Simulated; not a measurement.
**A rate constant, worked out**

An elementary step of CH₂OS₂, singlet (CH₂OS₂ ([O][C]([SH])[SH]) → CH₂OS₂ ([OH][C]([S])[SH]); H–S broken or loosened, H–O formed or tightened). The start structure is the reactant molecule, and the electronic barrier above it is 1.400 eV by CCSD(T) at an estimated basis limit (MP2 extrapolated from triple and quadruple zeta, plus CCSD(T) − MP2 in triple zeta). Computed with an electronic-structure code (basis: def2-TZVPP and def2-QZVPP); correlated methods freeze the cores. Extrapolation: Hartree–Fock as exp(−7.88 √X), correlation as X^−2.97. Harmonic wavenumbers at PBE0-D4/def2-TZVP, in cm⁻¹:

Start: 189, 253, 385, 424, 551, 587, 734, 956, 1004, 1790, 2717, 2717.

Saddle: 1706i, 269, 361, 511, 524, 686, 900, 919, 1100, 1520, 1836, 2704.

Q: Work out the transition-state-theory rate constant at 400 K from these numbers alone (harmonic vibrations; rotation, path degeneracy and anharmonicity left out), and the Wigner tunnelling factor. Use 1 cm⁻¹ = 1.2398 × 10⁻⁴ eV and k_B = 8.617 × 10⁻⁵ eV/K.

A: Zero-point energies, half the sums: start 12307/2 cm⁻¹ = 0.7629 eV; saddle, real modes only, 11330/2 cm⁻¹ = 0.7024 eV.
Barrier with zero-point energy: 1.400 + 0.7024 − 0.7629 = 1.3395 eV.
k_BT = 0.03447 eV, so the barrier is 38.86 k_BT.
Vibrational partition functions from the zero-point level, ln q = −Σ ln(1 − exp(−hν/k_BT)): start 2.168, saddle 1.326.
k = (k_BT/h) exp(ln q‡ − ln q) exp(−E0/k_BT), with log₁₀(k_BT/h in s⁻¹) = 12.92: log₁₀ k = 12.92 + (-0.842 − 38.86)/2.3026 = -4.32, so k ≈ 5 × 10^(-5) s⁻¹.
Wigner factor: 1 + (hν‡/k_BT)²/24 = 1 + (6.14)²/24 = 2.57, too large for this simple formula to be trusted. A change of 1 kcal/mol (0.043 eV) in the barrier would change k by a factor of 3.5 at this temperature.

The T1 diagnostic stays at or below 0.020.

Labels in which every atom is bracketed show which atoms are joined, not bond orders.

For scale, one of the runs: CCSD(T)/def2-TZVPP, 174 basis functions, launched by `dft run in.yaml --threads 2 --pin off --events-out ev --progress --plain --max-ram 4352MiB`. Time: 39 s of wall clock on 2 CPU threads of an Arm Neoverse V1; the host was shared. Peak host memory: 1.5 GiB.
